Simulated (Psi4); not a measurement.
# C5H10O (tetrahydropyran): wB97M-V/6-31G(d) (spherical functions)

Aim: the vertical ionisation energy of C5H10O (tetrahydropyran) at wB97M-V/6-31G* (spherical functions), from 2 runs. 

Program for the calculation: Psi4 1.11.

1 further run of the same task is left out (set aside as unsound or not needed).

## 1. The structure to begin with

C5H10O: 16 atoms, total charge 0, spin state singlet. SMILES: `C1CCOCC1`. Geometry: relaxed at PBE0-D4/def2-TZVP. This is one conformer, not always the lowest.

Bond lengths: C1–C2 1.523 Å, C2–C3 1.518 Å, C3–O4 1.409 Å, O4–C5 1.409 Å, C1–C6 1.523 Å, C5–C6 1.518 Å, C1–H7 1.097 Å, C1–H8 1.093 Å, C2–H9 1.094 Å, C2–H10 1.095 Å, C3–H11 1.103 Å, C3–H12 1.092 Å, C5–H13 1.103 Å, C5–H14 1.092 Å, C6–H15 1.094 Å, C6–H16 1.095 Å. Some angles: C1–C2–C3 110.1°, C2–C1–C6 109.9°, C2–C3–O4 111.9°, C3–O4–C5 111.9°, O4–C5–C6 111.9°, C1–C6–C5 110.1°, C1–C2–H9 111.1°, C1–C2–H10 109.8°, C3–C2–H9 109.6°, C3–C2–H10 108.8°.

## 2. The energy at wB97M-V/6-31G(d) (spherical functions)

File run.py:

```python
import numpy as np
from ase.calculators.psi4 import Psi4
from ase import Atoms

mol = Atoms(['C', 'C', 'C', 'O', 'C', 'C', 'H', 'H', 'H', 'H', 'H', 'H', 'H', 'H', 'H', 'H'], positions=[
    [-0.135890, 0.977550, 0.755900],
    [-1.307710, 0.402510, -0.028210],
    [-1.037740, -1.048650, -0.381040],
    [0.169440, -1.202150, -1.092230],
    [1.278580, -0.752330, -0.347840],
    [1.164570, 0.718780, 0.007220],
    [-0.088090, 0.493660, 1.739630],
    [-0.275260, 2.046560, 0.938130],
    [-2.238200, 0.474570, 0.543310],
    [-1.449450, 0.969920, -0.954400],
    [-1.003230, -1.654520, 0.540250],
    [-1.823930, -1.456200, -1.019980],
    [1.371700, -1.350700, 0.574290],
    [2.159730, -0.946580, -0.962880],
    [2.030470, 1.020640, 0.604490],
    [1.185000, 1.306940, -0.916650],
])
calc = Psi4(atoms=mol, method='wb97m-v', basis='6-31G*', memory='2200MB', num_threads=1, charge=0, multiplicity=1, label='calc')
calc.psi4.set_options({'puream': True, 'e_convergence': 1e-09, 'd_convergence': 1e-08, 'scf_type': 'pk', 'dft_radial_points': 99, 'dft_spherical_points': 590})
mol.calc = calc

print(f'energy: {mol.get_potential_energy():.6f} eV')
```

Command:

```bash
$ python run.py
```

calc.dat:

```text
=> Loading Basis Set <=

    Name: 6-31G*
    Role: ORBITAL
    Keyword: BASIS

         ---------------------------------------------------------
                                   SCF
                              RKS Reference
                        1 Threads,   2098 MiB Core
         ---------------------------------------------------------

  ==> Geometry <==

    Molecular point group: c1
    Full point group: C1

    Geometry (in Angstrom), charge = 0, multiplicity = 1:

       Center              X                  Y                   Z               Mass
    ------------   -----------------  -----------------  -----------------  -----------------
         C           -0.160515691652     1.148829870114     0.945309511480    12.000000000000
         C           -1.332335691652     0.573789870114     0.161199511480    12.000000000000
         C           -1.062365691652    -0.877370129886    -0.191630488520    12.000000000000
         O            0.144814308348    -1.030870129886    -0.902820488520    15.994914619570
         C            1.253954308348    -0.581050129886    -0.158430488520    12.000000000000
         C            1.139944308348     0.890059870114     0.196629511480    12.000000000000
         H           -0.112715691652     0.664939870114     1.929039511480     1.007825032230
         H           -0.299885691652     2.217839870114     1.127539511480     1.007825032230
         H           -2.262825691652     0.645849870114     0.732719511480     1.007825032230
         H           -1.474075691652     1.141199870114    -0.764990488520     1.007825032230
         H           -1.027855691652    -1.483240129886     0.729659511480     1.007825032230
         H           -1.848555691652    -1.284920129886    -0.830570488520     1.007825032230
         H            1.347074308348    -1.179420129886     0.763699511480     1.007825032230
         H            2.135104308348    -0.775300129886    -0.773470488520     1.007825032230
         H            2.005844308348     1.191919870114     0.793899511480     1.007825032230
         H            1.160374308348     1.478219870114    -0.727240488520     1.007825032230

  Running in c1 symmetry.

  Rotational constants: A =      0.15786  B =      0.15172  C =      0.08773 [cm^-1]
  Rotational constants: A =   4732.42233  B =   4548.58999  C =   2630.20034 [MHz]
  Nuclear repulsion =  261.391276086699577

  Charge       = 0
  Multiplicity = 1
  Electrons    = 48
  Nalpha       = 24
  Nbeta        = 24

  ==> Algorithm <==

  SCF Algorithm Type is PK.
  DIIS enabled.
  MOM disabled.
  Fractional occupation disabled.
  Guess Type is SAD.
  Energy threshold   = 1.00e-09
  Density threshold  = 1.00e-08
  Integral threshold = 1.00e-12

  ==> Primary Basis <==

  Basis Set: 6-31G*
    Blend: 6-31G*
    Number of shells: 56
    Number of basis functions: 104
    Number of Cartesian functions: 110
    Spherical Harmonics?: true
    Max angular momentum: 2

  ==> DFT Potential <==

   => LibXC <=

    Version 7.1.2

   => Composite Functional: WB97M-V <=

    wB97M-V Hyb-GGA Exchange-Correlation Functional

    Deriv               =              1
    GGA                 =           TRUE
    Meta                =           TRUE

    Exchange Hybrid     =           TRUE
    MP2 Hybrid          =          FALSE

   => Exchange-Correlation Functionals <=

    1.0000   wB97M-V exchange-correlation functional

   => Exact (HF) Exchange <=

    0.8500            HF,LR [omega = 0.3000]
    0.1500               HF

   => LibXC Density Thresholds  <==

    XC_HYB_MGGA_XC_WB97M_V:  1.00E-13

   => VV10 Non-Local Parameters <=

    VV10 B              =     6.0000E+00
    VV10 C              =     1.0000E-02

   => Molecular Quadrature <=

    Radial Scheme          =       TREUTLER
    Pruning Scheme         =           NONE
    Nuclear Scheme         =       TREUTLER

    Blocking Scheme        =         OCTREE
    BS radius alpha        =              1
    Pruning alpha          =              1
    Radial Points          =             99
    Spherical Points       =            590
    Total Points           =         858667
    Total Blocks           =           5870
    Max Points             =            256
    Max Functions          =            104
    Weights Tolerance      =       1.00E-15

  ==> Integral Setup <==

  Using in-core PK algorithm.
   Calculation information:
      Number of atoms:                  16
      Number of AO shells:              56
      Number of primitives:            130
      Number of atomic orbitals:       110
      Number of basis functions:       104

      Integral cutoff                 1.00e-12
      Number of threads:                 1

  Performing in-core PK
  Using 44725590 doubles for integral storage.
  We computed 1223943 shell quartets total.
  Whereas there are 1274406 unique shell quartets.

  Computing range-separated integrals for PK
  We computed 1223943 wK shell quartets total.
  Whereas there are 1274406 wK unique shell quartets.

  ==> DiskJK: Disk-Based J/K Matrices <==

    J tasked:                  Yes
    K tasked:                  Yes
    wK tasked:                 Yes
    Omega:               3.000E-01
    Memory [MiB]:              892
    Schwarz Cutoff:          1E-12

  Cached 11.1% of DFT collocation blocks in 0.605 [GiB].

  Minimum eigenvalue in the overlap matrix is 4.5576279513E-03.
  Reciprocal condition number of the overlap matrix is 7.7088689072E-04.
    Using symmetric orthogonalization.

  ==> Pre-Iterations <==

  SCF Guess: Superposition of Atomic Densities via on-the-fly atomic UHF (no occupation information).

   -------------------------
    Irrep   Nso     Nmo
   -------------------------
     A        104     104
   -------------------------
    Total     104     104
   -------------------------

  ==> Iterations <==

                        Total Energy        Delta E     RMS |[F,P]|

   @RKS iter SAD:  -271.10898107466795   -2.71109e+02   0.00000e+00
   @RKS iter   1:  -271.44686997441528   -3.37889e-01   5.58565e-03 ADIIS/DIIS
   @RKS iter   2:  -271.53524488321432   -8.83749e-02   4.41443e-03 ADIIS/DIIS
   @RKS iter   3:  -271.63017486039331   -9.49300e-02   4.91352e-04 ADIIS/DIIS
   @RKS iter   4:  -271.63119918077950   -1.02432e-03   2.29044e-04 ADIIS/DIIS
   @RKS iter   5:  -271.63143213192365   -2.32951e-04   7.46560e-05 DIIS
   @RKS iter   6:  -271.63146006037880   -2.79285e-05   5.15100e-06 DIIS
   @RKS iter   7:  -271.63146034020303   -2.79824e-07   2.01624e-06 DIIS
   @RKS iter   8:  -271.63146036584237   -2.56393e-08   5.25094e-07 DIIS
   @RKS iter   9:  -271.63146036810269   -2.26032e-09   7.47467e-08 DIIS
   @RKS iter  10:  -271.63146036819819   -9.54969e-11   2.44404e-08 DIIS
   @RKS iter  11:  -271.63146036820370   -5.51381e-12   9.27430e-09 DIIS
  Energy and wave function converged.

  ==> Post-Iterations <==

   Electrons on quadrature grid:
      Ntotal   =   48.0000073137 ; deviation = 7.314e-06

    Orbital Energies [Eh]
    ---------------------

    Doubly Occupied:

       1A    -19.338848     2A    -10.385549     3A    -10.385526
       4A    -10.344137     5A    -10.340434     6A    -10.340404
       7A     -1.157208     8A     -0.920130     9A     -0.879674
      10A     -0.754972    11A     -0.746180    12A     -0.671794
      13A     -0.603035    14A     -0.571591    15A     -0.553467
      16A     -0.542700    17A     -0.516450    18A     -0.482949
      19A     -0.476154    20A     -0.444057    21A     -0.427310
      22A     -0.412304    23A     -0.388714    24A     -0.339802

    Virtual:

      25A      0.174029    26A      0.198684    27A      0.220083
      28A      0.224762    29A      0.237630    30A      0.252972
      31A      0.259188    32A      0.264630    33A      0.270396
      34A      0.277191    35A      0.286189    36A      0.332649
      37A      0.335568    38A      0.362805    39A      0.364628
      40A      0.379310    41A      0.614796    42A      0.616511
      43A      0.644343    44A      0.645546    45A      0.671697
      46A      0.679622    47A      0.681609    48A      0.751154
      49A      0.758580    50A      0.779553    51A      0.819723
      52A      0.839672    53A      0.912533    54A      0.927771
      55A      0.944646    56A      0.946225    57A      0.972790
      58A      0.977162    59A      0.983818    60A      0.984359
      61A      1.016060    62A      1.042736    63A      1.053086
      64A      1.071450    65A      1.075246    66A      1.121218
      67A      1.201939    68A      1.303654    69A      1.409465
      70A      1.421570    71A      1.476459    72A      1.512434
      73A      1.518315    74A      1.635132    75A      1.700666
      76A      1.722237    77A      1.818430    78A      1.826739
      79A      1.872289    80A      1.906353    81A      2.017043
      82A      2.029098    83A      2.035228    84A      2.075769
      85A      2.102601    86A      2.113101    87A      2.134154
      88A      2.234518    89A      2.241453    90A      2.257086
      91A      2.322978    92A      2.373537    93A      2.451513
      94A      2.471536    95A      2.498047    96A      2.509169
      97A      2.535307    98A      2.616474    99A      2.725651
     100A      2.787967   101A      2.790917   102A      2.844059
     103A      2.889493   104A      3.050573

    Final Occupation by Irrep:
              A
    DOCC [    24 ]
    NA   [    24 ]
    NB   [    24 ]

  @RKS Final Energy:  -271.63146036820370

   => Energetics <=

    Nuclear Repulsion Energy =            261.3912760866995768
    One-Electron Energy =                -884.8719017881012405
    Two-Electron Energy =                 379.2274601582843161
    DFT Exchange-Correlation Energy =     -27.5603535322910638
    Empirical Dispersion Energy =           0.0000000000000000
    VV10 Nonlocal Energy =                  0.1820587072047084
    Total Energy =                       -271.6314603682037045

Computation Completed

Properties will be evaluated at   0.000000,   0.000000,   0.000000 [a0]

Properties computed using the SCF density matrix

 Multipole Moments:

 ------------------------------------------------------------------------------------
     Multipole            Electronic (a.u.)      Nuclear  (a.u.)        Total (a.u.)
 ------------------------------------------------------------------------------------

 L = 1.  Multiply by 2.5417464519 to convert [e a0] to [Debye]
 Dipole X            :          0.3059038           -0.3532148           -0.0473110
 Dipole Y            :         -2.1293408            2.4484875            0.3191467
 Dipole Z            :         -2.3368457            2.7895883            0.4527426
 Magnitude           :                                                    0.5559395

 ------------------------------------------------------------------------------------

	total time  =        478 seconds =       7.97 minutes
```

The script printed:

```text
energy: -7391.468524 eV
```

It took 8 min on 1 thread of Intel Xeon Platinum 8488C (Sapphire Rapids), shared host; peak memory 1.3 GiB.

[end of part 1 of 2]
